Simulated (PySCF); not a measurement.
Intended: H₂S, charge -1, doublet, at the geometry of the source list (a state made from the parent by changing its charge; the spin is typed, not shown lowest) (a gas-phase anion, which may not be bound at this level), CASSCF(7,9)/6-31G* (PySCF).

PySCF was given this input:
```python
from pyscf import gto, scf, mcscf
import numpy

mol = gto.M(
    atom='''
S    -0.02500000    0.61070000    0.02050000
H    -0.94330000   -0.34510000    0.00010000
H     0.96820000   -0.26560000   -0.02070000
''',
    basis='6-31g*',
    charge=-1,
    spin=1,
    verbose=3,
)

mf = scf.ROHF(mol)
mf.kernel()
mc = mcscf.CASSCF(mf, 9, 7)
mc.fix_spin_(ss=0.75)
mc.max_cycle_macro = 1
mc.kernel()
occ = numpy.linalg.eigvalsh(mc.fcisolver.make_rdm1(mc.ci, mc.ncas, mc.nelecas))[::-1]
ss = mc.fcisolver.spin_square(mc.ci, mc.ncas, mc.nelecas)[0]
print('natural occupations', occ.round(4), ' <S^2>', round(ss, 4))
```

It wrote (shortened):

```
converged SCF energy = -398.509428932623
CASSCF energy = -398.552149333137
CASCI E = -398.552149333137  E(CI) = -8.82731582542885  S^2 = 0.7500000
natural occupations [1.9795 1.9791 1.9788 0.998  0.0298 0.012  0.0088 0.0088 0.0054]  <S^2> 0.75
```

Q: Find the mistake and give the fix.

A: max_cycle_macro is too small. The CASSCF stops unconverged after one macro iteration, at -398.55215 Eh. The lines shown give no warning: "converged" refers only to the ROHF step, so check `mc.converged`. Mend: leave the default.
```diff
 mc.fix_spin_(ss=0.75)
-mc.max_cycle_macro = 1
 mc.kernel()
```
The mended run converges to -398.56817 Eh.
